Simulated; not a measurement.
SiMo$_{3}$ (A15 (Cr3Si type), space group No. 223), PBE (plane waves, PAW), all energies at zero smearing, with the estimated change up to a 700 eV cutoff added, with one set of potentials and settings (totals compare only within such a set). Cell of 8 atoms (6 Mo, 2 Si): -31010.329 eV.

| element | reference phase | E (eV/atom) |
|---|---|---|
| Mo | Im-3m, 1 atoms in the cell | -4956.0212 |
| Si | Fd-3m, 2 atoms in the cell | -635.8096 |

Formation energy per atom, worked out: (-31010.329 − 6×(-4956.0212) − 2×(-635.8096))/8 = -0.323 eV/atom (-31 kJ per mol of atoms), at 0 K, without zero-point energy or fitted corrections.

Measured, for comparison: ΔH_f (eV/atom) -0.32 [room temperature; 298 K; as given in CRC Handbook of Chemistry and Physics, Standard Thermodynamic Properties of Chemical Substances] against -0.32. The calculation is for a static lattice.

Space group Pm-3n (A15 (Cr3Si type)). The cell was relaxed with PBE under the symmetry of its start. No spin polarisation was allowed. The references are the lowest solids computed at this level, not always the standard phases.

Potentials: the later of the program's two PAW sets.
